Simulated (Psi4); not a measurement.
# AlNH3O (SMILES [NH2][Al][OH]) at UCCSD/def2-SVPD

What is the vertical ionisation energy of AlNH3O at UCCSD/def2-SVPD? 

Program for the calculation: Psi4 1.11.

2 further runs of the same task are left out: 2 set aside as unsound or not needed. Runs told in other sessions of the task aren't counted.

## 1. The structure to begin with

AlNH3O: 6 atoms, total charge 0, spin state doublet. As SMILES, `[NH2][Al][OH]`. The coordinates come from a PBE0-D4/def2-TZVP relaxation. This is one conformer, not always the lowest.

Bond lengths: N1–Al2 1.769 Å, Al2–O3 1.705 Å, N1–H4 1.009 Å, N1–H5 1.006 Å, O3–H6 0.956 Å. Angles: N1–Al2–O3 116.1°, Al2–N1–H4 124.1°, Al2–N1–H5 125.0°, Al2–O3–H6 122.8°, H4–N1–H5 110.9°.

## 2. The energy at UCCSD/def2-SVPD

File alh3no.xyz:

```xyz
6
AlH3NO
N     -0.923900     0.240200    -0.760800
Al     0.595200     0.601300     0.070700
O      1.194100    -0.618500     1.101200
H     -1.434300    -0.623600    -0.657200
H     -1.394700     0.861600    -1.396800
H      2.005700    -0.525100     1.596800
```

File alh3no.py:

```python
import psi4

psi4.set_memory('2200 MB')
psi4.set_num_threads(1)
psi4.set_output_file('run.log', False)

with open('alh3no.xyz') as f:
    atoms = ''.join(f.readlines()[2:])
geom = psi4.geometry('0 2\n' + atoms + 'symmetry c1\nno_reorient\nno_com')

psi4.set_options({
    'reference': 'uhf',
    'puream': True,
    'e_convergence': 1e-09,
    'd_convergence': 1e-08,
    'scf_type': 'pk',
    'num_frozen_docc': 7,
    'maxiter': 100,
})

e = psi4.energy("ccsd/def2-SVPD", molecule=geom)
print(f'total energy {e:.8f} hartree = {e * 27.211386:.5f} eV')
```

Launch:

```bash
$ python alh3no.py
```

run.log:

```text
[...]
  Running in c1 symmetry.
[...]
  Nuclear repulsion =   93.731213434316217
[...]
  Multiplicity = 2
[...]
  Nalpha       = 16
  Nbeta        = 15
[...]
    Number of basis functions: 91
[...]
   @UHF iter   1:  -372.66425898765505   -8.96080e-01   7.49238e-03 DIIS/ADIIS
[...]
   @UHF iter  14:  -372.87614078371502   -7.10543e-12   9.96228e-09 DIIS
[...]
   @S^2 Observed:                7.523470492E-01
[...]
    Orbital Energies [Eh]
    ---------------------
    Alpha Occupied:
       1A    -58.461531     2A    -20.537273     3A    -15.530082
       4A     -4.893870     5A     -3.212960     6A     -3.209401
       7A     -3.207856     8A     -1.286159     9A     -1.094852
      10A     -0.684771    11A     -0.640010    12A     -0.579678
      13A     -0.536112    14A     -0.497727    15A     -0.398889
      16A     -0.310407
    Alpha Virtual:
      17A      0.067915    18A      0.073320    19A      0.092408
      20A      0.131275    21A      0.139951    22A      0.155128
      23A      0.169249    24A      0.181258    25A      0.190274
[...]
  @UHF Final Energy:  -372.87614078371502
   => Energetics <=
    Nuclear Repulsion Energy =             93.7312134343162171
    One-Electron Energy =                -703.4690119895060434
    Two-Electron Energy =                 236.8616577714747677
    Total Energy =                       -372.8761407837150159
  UHF NO Occupations:
  HONO-2 :   14  A 1.9995297
  HONO-1 :   15  A 1.9994887
  HONO-0 :   16  A 1.0000000
  LUNO+0 :   17  A 0.0005113
  LUNO+1 :   18  A 0.0004703
[...]
 Multipole Moments:
 ------------------------------------------------------------------------------------
     Multipole            Electronic (a.u.)      Nuclear  (a.u.)        Total (a.u.)
 ------------------------------------------------------------------------------------
 L = 1.  Multiply by 2.5417464519 to convert [e a0] to [Debye]
 Dipole X            :        -18.7976389           18.8968833            0.0992444
 Dipole Y            :         -7.6849100            8.0562804            0.3713704
 Dipole Z            :         -7.5817716            7.4566703           -0.1251013
 Magnitude           :                                                    0.4042471
[...]
      * MP2 total energy                      = -373.309125440197079
[...]
      * CCSD total energy                     = -373.325701957664023
```

On the terminal:

```text
total energy -373.32570196 hartree = -10158.70978 eV
```

Run time: 29 s. Hardware: 1 thread of AMD EPYC 9R45 (Zen 5), shared host; peak memory 0.72 GiB.

## 3. The singlet cation, same level

File alh3no.dat:

```
memory 2.2 GB

molecule {
  1 1
  N     -1.74591797     0.45391222    -1.43770364
  Al     1.12476499     1.13629232     0.13360364
  O      2.25652197    -1.16879561     2.08096641
  H     -2.71043418    -1.17843321    -1.24192801
  H     -2.63560103     1.62818803    -2.63956945
  H      3.79022369    -0.99229519     3.01751468
  units bohr
  symmetry c1
}

set basis def2-SVPD
set puream true
set e_convergence 1e-09
set d_convergence 1e-08
set scf_type pk
set num_frozen_docc 7

e_tot = energy("ccsd")
```

Launch:

```bash
$ psi4 -i alh3no.dat -o alh3no.out -n 1
```

alh3no.out:

```text
[...]
  Running in c1 symmetry.
[...]
  Nuclear repulsion =   93.731213377113235
[...]
  Multiplicity = 1
[...]
  Nalpha       = 15
  Nbeta        = 15
[...]
    Number of basis functions: 91
[...]
   @RHF iter   1:  -372.38847088065859   -6.20292e-01   7.15698e-03 DIIS/ADIIS
[...]
   @RHF iter  12:  -372.58667509033336   -5.74119e-12   5.17742e-09 DIIS
[...]
    Orbital Energies [Eh]
    ---------------------
    Doubly Occupied:
       1A    -58.784744     2A    -20.774738     3A    -15.751968
       4A     -5.207587     5A     -3.525956     6A     -3.525811
       7A     -3.523070     8A     -1.508528     9A     -1.302873
      10A     -0.907797    11A     -0.846604    12A     -0.787894
      13A     -0.738063    14A     -0.724430    15A     -0.612329
[...]
  @RHF Final Energy:  -372.58667509033336
   => Energetics <=
    Nuclear Repulsion Energy =             93.7312133771132352
    One-Electron Energy =                -695.5909941035346264
    Two-Electron Energy =                 229.2731056360880189
    Total Energy =                       -372.5866750903333582
[...]
 Multipole Moments:
 ------------------------------------------------------------------------------------
     Multipole            Electronic (a.u.)      Nuclear  (a.u.)        Total (a.u.)
 ------------------------------------------------------------------------------------
 L = 1.  Multiply by 2.5417464519 to convert [e a0] to [Debye]
 Dipole X            :          2.8947056           -1.9880953            0.9066103
 Dipole Y            :          3.0804266           -1.1262401            1.9541865
 Dipole Z            :          0.3503718           -0.7510462           -0.4006744
 Magnitude           :                                                    2.1911931
[...]
      * MP2 total energy                      = -373.022213717926718
[...]
      * CCSD total energy                     = -373.035560056275472
[...]
```

It took 12 s on 1 thread of AMD EPYC 9R45 (Zen 5), shared host; peak memory 0.69 GiB.

## 4. Summary of results

At UCCSD/def2-SVPD, 7 core orbitals frozen:

```
                                                                  quantity          value
                                              doublet AlNH3O: total energy  -373.32570 Eh
doublet AlNH3O: HOMO energy (Hartree–Fock orbitals) (highest over α and β)       -8.45 eV
 doublet AlNH3O: LUMO energy (Hartree–Fock orbitals) (lowest over α and β)        0.62 eV
               doublet AlNH3O: correlation energy (7 core orbitals frozen)     -449.6 mEh
                         doublet AlNH3O: ⟨S²⟩ of the reference determinant          0.752
                                             doublet AlNH3O: T1 diagnostic          0.024
                                              singlet cation: total energy  -373.03556 Eh
                       singlet cation: HOMO energy (Hartree–Fock orbitals)      -16.66 eV
                       singlet cation: LUMO energy (Hartree–Fock orbitals)       -7.29 eV
                     singlet cation: HOMO–LUMO gap (Hartree–Fock orbitals)        9.38 eV
               singlet cation: correlation energy (7 core orbitals frozen)     -448.9 mEh
                                             singlet cation: T1 diagnostic          0.021
                        vertical ionisation energy (to the singlet cation)       7.895 eV
```

In words: The vertical ionisation energy comes to 7.90 eV (762 kJ/mol). With no_com the log's rotational constants are taken about the origin, not the centre of mass, so they aren't the molecule's. The T1 diagnostic (singlet cation) of 0.021 is above the customary mark for such species, so a single reference may not serve.
